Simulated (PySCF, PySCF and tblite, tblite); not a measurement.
# CH3CH2CH2CHF2 (C4H8F2): conformers and averaged spectra

Aim: find the conformers of CH3CH2CH2CHF2 (C4H8F2) (`CCCC(F)F`), weigh them, and average their properties.

Computed with tblite 0.8.0 (tight binding) and PySCF 2.14.0 (DFT, with response routines of our own); each step states its level. Atoms count from 0 throughout.

### 1 The molecule as given

14 atoms, charge 0, multiplicity 1; geometry from: MMFF94s geometry.

Bonds of the start (Å): C0–C1 1.51, C0–H6 1.10, C0–H7 1.10, C0–H8 1.10, C1–C2 1.53, C1–H10 1.11, C1–H9 1.08, C2–C3 1.51, C2–H11 1.09, C2–H12 1.10, C3–F4 1.35, C3–F5 1.35, C3–H13 1.10.

### 2 GFN2-xTB relaxation, conformer 1

What the job is given:

```
{"job": {"xc": "GFN2-xTB", "basis": "xTB", "kind": "relax"}, "charge": 0, "multiplicity": 1}
C     -1.888800    -0.016300     0.405900
C     -0.574900    -0.525100    -0.135200
C      0.554500     0.491600     0.068400
C      1.871300    -0.007900    -0.470100
F      2.826000     0.924500    -0.249500
F      1.789400    -0.205000    -1.804600
H     -2.199400     0.903700    -0.117800
H     -1.825900     0.210800     1.481500
H     -2.676500    -0.766300     0.262100
H     -0.683100    -0.771700    -1.184900
H     -0.315400    -1.462300     0.391300
H      0.647800     0.749000     1.127000
H      0.281800     1.423700    -0.450200
H      2.192600    -0.949000     0.010700
```

On the command line:

```
> OMP_NUM_THREADS=1 python ens_run.py task.json out
```

This one command runs the whole study; its stages follow in the order run.

Output:

```text
step      E/eV     max force
  0    -601.83559    0.914
  1    -601.86348    0.281
  2    -601.86931    0.185
  3    -601.87271    0.120
  4    -601.87351    0.104
  5    -601.87412    0.061
  6    -601.87443    0.051
  7    -601.87467    0.035
  8    -601.87467    0.035
  9    -601.87475    0.022
 10    -601.87485    0.017
 11    -601.87488    0.016
 12    -601.87493    0.017
 13    -601.87497    0.015
 14    -601.87500    0.016
 15    -601.87503    0.014
 16    -601.87506    0.014
 17    -601.87509    0.012
 18    -601.87511    0.013
 19    -601.87514    0.016
 20    -601.87518    0.016
 21    -601.87523    0.016
 22    -601.87527    0.014
 23    -601.87530    0.015
 24    -601.87533    0.013
 25    -601.87536    0.014
 26    -601.87539    0.014
 27    -601.87542    0.021
 28    -601.87546    0.025
 29    -601.87551    0.020
 30    -601.87554    0.012
 31    -601.87555    0.008
 32    -601.87556    0.009
 33    -601.87558    0.010
 34    -601.87559    0.011
 35    -601.87560    0.009
 36    -601.87561    0.009
 37    -601.87562    0.009
 38    -601.87563    0.009
 39    -601.87564    0.007
 40    -601.87565    0.006
 41    -601.87565    0.006
 42    -601.87566    0.006
 43    -601.87566    0.007
 44    -601.87567    0.006
 45    -601.87567    0.005
 46    -601.87568    0.005
 47    -601.87568    0.007
 48    -601.87569    0.007
 49    -601.87570    0.006
 50    -601.87570    0.006
 51    -601.87571    0.005
 52    -601.87571    0.004
```

The energy fell by 0.040 eV, and the atoms moved 0.03 Å (root mean square).

**GFN2-xTB relaxation, conformer 2**

What the job is given:

```
{"job": {"xc": "GFN2-xTB", "basis": "xTB", "kind": "relax"}, "charge": 0, "multiplicity": 1}
C     -1.592600     0.334200     0.508100
C     -0.688300    -0.698300    -0.124700
C      0.771100    -0.610100     0.374900
C      1.459900     0.682300    -0.049400
F      1.502300     0.759900    -1.385900
F      2.744100     0.633900     0.382900
H     -2.634600     0.165100     0.191100
H     -1.322200     1.354900     0.203800
H     -1.561300     0.283800     1.603000
H     -0.722500    -0.612800    -1.202300
H     -1.070800    -1.701500     0.130100
H      1.319000    -1.457200    -0.039100
H      0.799400    -0.709800     1.471900
H      0.995800     1.575000     0.358800
```

Output:

```text
step      E/eV     max force
  0    -601.80952    1.123
  1    -601.84634    0.385
  2    -601.85190    0.135
  3    -601.85391    0.103
  4    -601.85479    0.059
  5    -601.85522    0.050
  6    -601.85550    0.052
  7    -601.85569    0.041
  8    -601.85581    0.028
  9    -601.85581    0.028
 10    -601.85586    0.024
 11    -601.85595    0.018
 12    -601.85599    0.018
 13    -601.85609    0.022
 14    -601.85614    0.021
 15    -601.85621    0.021
 16    -601.85629    0.023
 17    -601.85637    0.020
 18    -601.85643    0.019
 19    -601.85648    0.020
 20    -601.85652    0.019
 21    -601.85658    0.022
 22    -601.85665    0.023
 23    -601.85673    0.021
 24    -601.85679    0.019
 25    -601.85684    0.016
 26    -601.85688    0.014
 27    -601.85690    0.012
 28    -601.85693    0.011
 29    -601.85695    0.015
 30    -601.85698    0.017
 31    -601.85702    0.022
 32    -601.85707    0.022
 33    -601.85715    0.026
 34    -601.85723    0.029
 35    -601.85732    0.023
 36    -601.85740    0.020
 37    -601.85747    0.022
 38    -601.85755    0.026
 39    -601.85764    0.028
 40    -601.85773    0.024
 41    -601.85780    0.018
 42    -601.85784    0.014
 43    -601.85786    0.011
 44    -601.85788    0.011
 45    -601.85790    0.013
 46    -601.85792    0.016
 47    -601.85795    0.016
 48    -601.85798    0.012
 49    -601.85800    0.011
 50    -601.85802    0.015
 51    -601.85805    0.017
 52    -601.85809    0.019
 53    -601.85814    0.020
 54    -601.85818    0.019
 55    -601.85821    0.015
 56    -601.85824    0.011
 57    -601.85827    0.013
 58    -601.85829    0.010
 59    -601.85832    0.012
 60    -601.85834    0.013
 61    -601.85837    0.013
 62    -601.85840    0.013
 63    -601.85842    0.012
 64    -601.85844    0.010
 65    -601.85846    0.010
 66    -601.85847    0.012
 67    -601.85849    0.010
 68    -601.85851    0.012
 69    -601.85853    0.008
 70    -601.85853    0.005
 71    -601.85854    0.005
 72    -601.85854    0.005
 73    -601.85855    0.006
 74    -601.85855    0.005
 75    -601.85856    0.005
 76    -601.85856    0.005
 77    -601.85856    0.004
 78    -601.85856    0.005
 79    -601.85857    0.005
 80    -601.85857    0.007
 81    -601.85858    0.009
 82    -601.85859    0.011
 83    -601.85861    0.010
 84    -601.85863    0.009
 85    -601.85864    0.008
 86    -601.85865    0.007
 87    -601.85865    0.006
 88    -601.85866    0.004
```

Gain 0.049 eV; displacement 0.09 Å root mean square.

**GFN2-xTB relaxation, conformer 3**

What the job is given:

```
{"job": {"xc": "GFN2-xTB", "basis": "xTB", "kind": "relax"}, "charge": 0, "multiplicity": 1}
C      1.531300    -0.332000     0.559500
C      0.775700     0.271400    -0.634900
C     -0.673200    -0.169900    -0.720200
C     -1.548700     0.324900     0.416100
F     -1.225200    -0.337100     1.574400
F     -2.848800     0.006800     0.160300
H      1.144200     0.066200     1.504600
H      2.592600    -0.072000     0.506500
H      1.438600    -1.423100     0.574800
H      1.289100    -0.041200    -1.540300
H      0.839200     1.358700    -0.581700
H     -0.741300    -1.263100    -0.777900
H     -1.106900     0.215200    -1.652500
H     -1.467200     1.394500     0.589100
```

Output:

```text
step      E/eV     max force
  0    -601.80943    1.034
  1    -601.83441    0.221
  2    -601.83910    0.159
  3    -601.84171    0.104
  4    -601.84256    0.076
  5    -601.84307    0.046
  6    -601.84342    0.053
  7    -601.84384    0.056
  8    -601.84431    0.063
  9    -601.84488    0.075
 10    -601.84547    0.078
 11    -601.84604    0.058
 12    -601.84653    0.047
 13    -601.84698    0.049
 14    -601.84743    0.053
 15    -601.84797    0.053
 16    -601.84860    0.067
 17    -601.84924    0.062
 18    -601.84979    0.064
 19    -601.85028    0.053
 20    -601.85072    0.061
 21    -601.85115    0.067
 22    -601.85155    0.053
 23    -601.85187    0.038
 24    -601.85187    0.038
 25    -601.85199    0.035
 26    -601.85219    0.026
 27    -601.85225    0.025
 28    -601.85241    0.026
 29    -601.85253    0.027
 30    -601.85266    0.033
 31    -601.85278    0.037
 32    -601.85292    0.036
 33    -601.85306    0.030
 34    -601.85317    0.023
 35    -601.85325    0.022
 36    -601.85332    0.019
 37    -601.85339    0.022
 38    -601.85345    0.019
 39    -601.85350    0.021
 40    -601.85356    0.023
 41    -601.85363    0.025
 42    -601.85371    0.023
 43    -601.85380    0.023
 44    -601.85389    0.026
 45    -601.85400    0.027
 46    -601.85412    0.030
 47    -601.85423    0.029
 48    -601.85429    0.018
 49    -601.85433    0.015
 50    -601.85436    0.015
 51    -601.85439    0.016
 52    -601.85442    0.014
 53    -601.85445    0.012
 54    -601.85447    0.012
 55    -601.85449    0.011
 56    -601.85452    0.012
 57    -601.85453    0.009
 58    -601.85454    0.009
 59    -601.85456    0.011
 60    -601.85458    0.014
 61    -601.85461    0.014
 62    -601.85463    0.010
 63    -601.85465    0.010
 64    -601.85466    0.010
 65    -601.85467    0.008
 66    -601.85468    0.006
 67    -601.85468    0.005
 68    -601.85469    0.004
 69    -601.85469    0.005
 70    -601.85470    0.005
 71    -601.85470    0.005
 72    -601.85470    0.005
 73    -601.85471    0.004
 74    -601.85471    0.005
 75    -601.85471    0.005
 76    -601.85472    0.006
 77    -601.85472    0.006
 78    -601.85472    0.005
 79    -601.85473    0.004
 80    -601.85473    0.003
```

Relaxing gained 0.045 eV and moved the atoms by 0.10 Å on average (rms).

### 3 GFN2-xTB relaxation, conformer 4

What the job is given:

```
{"job": {"xc": "GFN2-xTB", "basis": "xTB", "kind": "relax"}, "charge": 0, "multiplicity": 1}
C      1.944700     0.094500    -0.007900
C      0.498800     0.322700     0.443400
C     -0.487900    -0.346700    -0.492200
C     -1.930300    -0.120400    -0.052700
F     -2.204600     1.195900     0.031000
F     -2.113000    -0.635500     1.197400
H      2.098700     0.525100    -1.006600
H      2.182000    -0.965400    -0.040700
H      2.639700     0.574700     0.686100
H      0.303700     1.393900     0.516300
H      0.382200    -0.090200     1.462500
H     -0.297100    -1.422000    -0.542600
H     -0.376200     0.074000    -1.491700
H     -2.641600    -0.601100    -0.724600
```

Output:

```text
step      E/eV     max force
  0    -601.83404    0.947
  1    -601.85325    0.237
  2    -601.85687    0.178
  3    -601.85886    0.082
  4    -601.85929    0.073
  5    -601.85960    0.042
  6    -601.85973    0.034
  7    -601.85973    0.034
  8    -601.85978    0.020
  9    -601.85985    0.020
 10    -601.85987    0.019
 11    -601.85990    0.014
 12    -601.85992    0.014
 13    -601.85994    0.012
 14    -601.85994    0.006
 15    -601.85995    0.005
 16    -601.85995    0.008
 17    -601.85996    0.010
 18    -601.85996    0.007
 19    -601.85997    0.005
 20    -601.85997    0.004
```

The energy fell by 0.026 eV, and the atoms moved 0.01 Å (root mean square).

GFN2-xTB relaxation, conformer 5:

What the job is given:

```
{"job": {"xc": "GFN2-xTB", "basis": "xTB", "kind": "relax"}, "charge": 0, "multiplicity": 1}
C     -1.398900    -0.279800     0.801600
C     -0.660300     0.773800    -0.014100
C      0.435600     0.187800    -0.917900
C      1.586600    -0.449000    -0.196700
F      1.177100    -1.562000     0.487400
F      2.094600     0.399600     0.725400
H     -0.764200    -0.736500     1.553100
H     -1.801200    -1.058300     0.158800
H     -2.242500     0.185000     1.329700
H     -0.219000     1.505500     0.681000
H     -1.381700     1.308000    -0.628600
H      0.816000     1.010500    -1.528900
H     -0.031200    -0.536700    -1.592400
H      2.388500    -0.748400    -0.880600
```

Output:

```text
step      E/eV     max force
  0    -601.76979    1.193
  1    -601.79538    0.359
  2    -601.80203    0.195
  3    -601.80513    0.098
  4    -601.80594    0.078
  5    -601.80651    0.057
  6    -601.80686    0.061
  7    -601.80729    0.070
  8    -601.80766    0.057
  9    -601.80796    0.044
 10    -601.80817    0.034
 11    -601.80817    0.034
 12    -601.80828    0.031
 13    -601.80857    0.033
 14    -601.80866    0.034
 15    -601.80887    0.032
 16    -601.80905    0.033
 17    -601.80931    0.036
 18    -601.80957    0.043
 19    -601.80989    0.050
 20    -601.81024    0.047
 21    -601.81061    0.054
 22    -601.81093    0.040
 23    -601.81118    0.038
 24    -601.81138    0.035
 25    -601.81157    0.046
 26    -601.81171    0.033
 27    -601.81179    0.018
 28    -601.81183    0.014
 29    -601.81187    0.023
 30    -601.81193    0.027
 31    -601.81201    0.022
 32    -601.81208    0.022
 33    -601.81215    0.023
 34    -601.81221    0.024
 35    -601.81227    0.025
 36    -601.81234    0.024
 37    -601.81241    0.021
 38    -601.81249    0.022
 39    -601.81254    0.019
 40    -601.81259    0.016
 41    -601.81264    0.015
 42    -601.81268    0.016
 43    -601.81273    0.018
 44    -601.81278    0.017
 45    -601.81283    0.019
 46    -601.81290    0.021
 47    -601.81298    0.026
 48    -601.81305    0.022
 49    -601.81310    0.016
 50    -601.81313    0.016
 51    -601.81316    0.012
 52    -601.81318    0.010
 53    -601.81319    0.009
 54    -601.81320    0.006
 55    -601.81320    0.006
 56    -601.81321    0.005
 57    -601.81321    0.006
 58    -601.81322    0.006
 59    -601.81323    0.008
 60    -601.81324    0.011
 61    -601.81325    0.014
 62    -601.81328    0.018
 63    -601.81332    0.020
 64    -601.81338    0.019
 65    -601.81344    0.022
 66    -601.81351    0.023
 67    -601.81360    0.026
 68    -601.81371    0.025
 69    -601.81382    0.028
 70    -601.81393    0.031
 71    -601.81403    0.026
 72    -601.81411    0.020
 73    -601.81416    0.013
 74    -601.81418    0.017
 75    -601.81422    0.012
 76    -601.81424    0.011
 77    -601.81425    0.010
 78    -601.81427    0.011
 79    -601.81429    0.010
 80    -601.81431    0.008
 81    -601.81432    0.007
 82    -601.81433    0.007
 83    -601.81434    0.010
 84    -601.81436    0.011
 85    -601.81437    0.009
 86    -601.81438    0.006
 87    -601.81439    0.007
 88    -601.81439    0.005
 89    -601.81439    0.003
```

Gain 0.045 eV; displacement 0.13 Å root mean square.

### 4 DFT optimisation, start 1: PBE0-D3(BJ)/def2-SVP

What the job is given:

```
{"job": {"kind": "geom", "xc": "PBE0", "basis": "def2-SVP", "d3": "d3bj", "grid": 1, "maxiter": 40}, "charge": 0, "multiplicity": 1}
C     -1.907590    -0.016797     0.411130
C     -0.574825    -0.533714    -0.115271
C      0.530853     0.505346     0.060691
C      1.860475    -0.002622    -0.466260
F      2.852032     0.891105    -0.219597
F      1.825369    -0.157576    -1.813678
H     -2.203216     0.886244    -0.117444
H     -1.835915     0.214233     1.471537
H     -2.684281    -0.764449     0.273683
H     -0.669451    -0.779966    -1.174518
H     -0.300923    -1.447182     0.417875
H      0.661423     0.751284     1.115996
H      0.278161     1.420830    -0.478342
H      2.167210    -0.967210    -0.031467
```

Output:

```text
step      E/eV     max force
  0     -9695.27915   1.0884
  1     -9695.31249   0.3626
  2     -9695.31284   0.2837
  3     -9695.31820   0.0988
  4     -9695.31880   0.0450
  5     -9695.31894   0.0081
```

Wall time 34 s (1 thread of Arm Neoverse V2, shared host); peak memory 0.49 GiB.

The energy fell by 0.040 eV, and the atoms moved 0.04 Å (root mean square).

### 5 DFT optimisation, start 2: PBE0-D3(BJ)/def2-SVP

What the job is given:

```
{"job": {"kind": "geom", "xc": "PBE0", "basis": "def2-SVP", "d3": "d3bj", "grid": 1, "maxiter": 40}, "charge": 0, "multiplicity": 1}
C     -1.614629     0.321495     0.554632
C     -0.691100    -0.679753    -0.130251
C      0.749739    -0.612744     0.378014
C      1.470419     0.643158    -0.080446
F      1.623449     0.650822    -1.428730
F      2.725062     0.687251     0.437622
H     -2.637667     0.173639     0.217997
H     -1.331826     1.345454     0.324603
H     -1.588079     0.189618     1.634194
H     -0.697028    -0.510780    -1.208713
H     -1.066935    -1.688378     0.050180
H      1.316386    -1.468402     0.004612
H      0.773844    -0.632217     1.468860
H      0.967687     1.580364     0.200512
```

Output:

```text
step      E/eV     max force
  0     -9695.25643   0.9128
  1     -9695.29169   0.3672
  2     -9695.28723   0.3383
  3     -9695.29809   0.0279
  4     -9695.29942   0.0786
  5     -9695.29972   0.0328
  6     -9695.30000   0.0216
```

Wall time 40 s (1 thread of Arm Neoverse V2, shared host); peak memory 0.48 GiB.

Gain 0.044 eV; displacement 0.09 Å root mean square.

### 6 DFT optimisation, start 3: PBE0-D3(BJ)/def2-SVP

What the job is given:

```
{"job": {"kind": "geom", "xc": "PBE0", "basis": "def2-SVP", "d3": "d3bj", "grid": 1, "maxiter": 40}, "charge": 0, "multiplicity": 1}
C      1.538478    -0.311122     0.546918
C      0.779389     0.265889    -0.642156
C     -0.669432    -0.216110    -0.714058
C     -1.530323     0.313754     0.421418
F     -1.370281    -0.404377     1.560145
F     -2.848191     0.207919     0.106981
H      1.089431    -0.003076     1.486937
H      2.570879     0.029416     0.533554
H      1.535257    -1.397756     0.508121
H      1.281621    -0.030676    -1.564863
H      0.793708     1.357313    -0.594451
H     -0.708184    -1.306989    -0.691364
H     -1.128907     0.124999    -1.643926
H     -1.334125     1.370344     0.664575
```

Output:

```text
step      E/eV     max force
  0     -9695.24308   0.8224
  1     -9695.28630   0.3896
  2     -9695.27906   0.4280
  3     -9695.29313   0.0504
  4     -9695.29445   0.0794
  5     -9695.29493   0.0721
  6     -9695.29522   0.0235
```

It took 40 s on 1 thread of Arm Neoverse V2, shared host; peak memory 0.5 GiB.

Relaxing gained 0.052 eV and moved the atoms by 0.09 Å on average (rms).

### 7 DFT optimisation, start 4: PBE0-D3(BJ)/def2-SVP

What the job is given:

```
{"job": {"kind": "geom", "xc": "PBE0", "basis": "def2-SVP", "d3": "d3bj", "grid": 1, "maxiter": 40}, "charge": 0, "multiplicity": 1}
C      1.950088     0.100261    -0.004281
C      0.515665     0.319917     0.456289
C     -0.481518    -0.342550    -0.495731
C     -1.917997    -0.129062    -0.047759
F     -2.218264     1.191741     0.029132
F     -2.125936    -0.632959     1.194710
H      2.103307     0.521652    -0.995417
H      2.182304    -0.961783    -0.043214
H      2.643960     0.577824     0.682378
H      0.304445     1.389783     0.505426
H      0.382453    -0.095008     1.457159
H     -0.302443    -1.418126    -0.542551
H     -0.378828     0.072767    -1.499803
H     -2.657914    -0.594929    -0.718505
```

Output:

```text
step      E/eV     max force
  0     -9695.28746   1.1817
  1     -9695.32208   0.1681
  2     -9695.32305   0.0230
```

Wall time 17 s (1 thread of Arm Neoverse V2, shared host); peak memory 0.5 GiB.

The energy fell by 0.036 eV, and the atoms moved 0.02 Å (root mean square).

### 8 DFT optimisation, start 5: PBE0-D3(BJ)/def2-SVP

What the job is given:

```
{"job": {"kind": "geom", "xc": "PBE0", "basis": "def2-SVP", "d3": "d3bj", "grid": 1, "maxiter": 40}, "charge": 0, "multiplicity": 1}
C     -1.474205    -0.283126     0.766262
C     -0.648439     0.764082     0.028450
C      0.400194     0.156219    -0.909403
C      1.619228    -0.402448    -0.188988
F      1.320103    -1.477777     0.580773
F      2.161726     0.516742     0.648347
H     -0.850640    -0.891164     1.414616
H     -1.977657    -0.939001     0.058872
H     -2.228830     0.204028     1.379042
H     -0.147386     1.413593     0.748525
H     -1.315601     1.386480    -0.571602
H      0.765980     0.922972    -1.594969
H     -0.037895    -0.653488    -1.495453
H      2.412745    -0.717584    -0.886637
```

Output:

```text
step      E/eV     max force
  0     -9695.26527   1.0094
  1     -9695.30013   0.2681
  2     -9695.29877   0.1963
  3     -9695.30306   0.0430
  4     -9695.30363   0.0173
```

Wall time 29 s (1 thread of Arm Neoverse V2, shared host); peak memory 0.48 GiB.

The energy fell by 0.038 eV, and the atoms moved 0.07 Å (root mean square).

(Continued in part 2 of 4.)
